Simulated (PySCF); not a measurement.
Butadiene monoxide, C₄H₆O.
Numbering: `[CH2:1]=[CH:2][C@@H:3]1[CH2:4][O:5]1`

Structure used (GFN2-xTB), in Å, numbered top down from 1:
```xyz
11
C4H6O angstrom
C     -1.9277    0.3464    0.0366
C     -0.8032   -0.2976   -0.2218
C      0.4724   -0.0141    0.4626
C      1.7455   -0.0540   -0.2762
O      1.3884   -1.0647    0.6132
H     -1.9754    1.1260    0.7791
H     -2.8419    0.1225   -0.4841
H     -0.7619   -1.0869   -0.9598
H      0.4071    0.6599    1.3146
H      2.5606    0.5893    0.0363
H      1.7415   -0.3242   -1.3264
```

Probes without a nucleus sit at each ring's centroid and 1 Å off its mean plane on both sides; NICS is minus the shielding there, NICSzz its component along the normal. Level: GIAO PBE0/pcSseg-1 (PySCF, non-relativistic, gas phase) on the GFN2-xTB geometry, one conformer.

Ring bond lengths (Å), with Mayer bond orders in brackets: C3–C4 1.472 (1.01), C4–O5 1.393 (0.95), O5–C3 1.402 (0.89).

**Question.** What do the NICS probes read (ppm)?

**Answer.** 
```csv
ring,type,NICS(0),"NICS(1), two faces","NICS(1)zz, two faces",rms pucker (Å),"centre to ring atoms, mean (Å)"
C3–C4–O5,3-membered ring with O; formal bonds all single,-46.1,-5.9 / -5.5,-22.7 / -21.6,0.00,0.82
```

**Question.** What can be read from them?

**Answer.** 
- C3–C4–O5: mean NICS(1)zz -22.1 ppm, shielded. C3, C4 have four or more neighbours; no verdict on aromaticity is drawn. NICS(0) lies 40 ppm below the mean NICS(1).

**Question.** What field does 7.05 T along the ring normal induce along that normal at the first NICS(1) probe listed for ring C3–C4–O5, 1 Å off the ring?

**Answer.** NICSzz × B0 = -22.7 ppm × 7.05 T = -160 μT, against the applied field.

**Question.** Give the inner angles of the rings and the Hirshfeld charges of the ring atoms.

**Answer.** 
- C3–C4–O5: C3 57.9° (+0.022 e), C4 58.5° (-0.018 e), O5 63.6° (-0.160 e); sum 180.0° against 180° for a flat convex ring.

**Question.** What are the shieldings of the ring atoms and their hydrogens in the same run (means over atoms taken as equivalent)?

**Answer.** 
```tsv
atoms	environment	σ isotropic (ppm)	principal values of the symmetric part, first atom (ppm)
C3	sp3 carbon bound to oxygen	134.3	81.0, 132.9, 189.0
C4	sp3 carbon bound to oxygen	140.7	95.9, 148.3, 178.0
O5	epoxide oxygen	309.2	149.8, 367.8, 410.2
H9	methine hydrogen	28.74	22.6, 27.9, 35.8
H10	methylene hydrogen	28.99	23.8, 26.3, 36.9
H11	methylene hydrogen	29.39	24.1, 27.7, 36.4
```

Rough CPU time on one thread of a shared machine: about 25 s. This is the whole shielding run at PBE0/pcSseg-1, SCF included.

Cost: the PBE0/pcSseg-1 NMR shielding run behind this (11 atoms in its input) took 25 s (wall time) on one thread (processor not recorded).
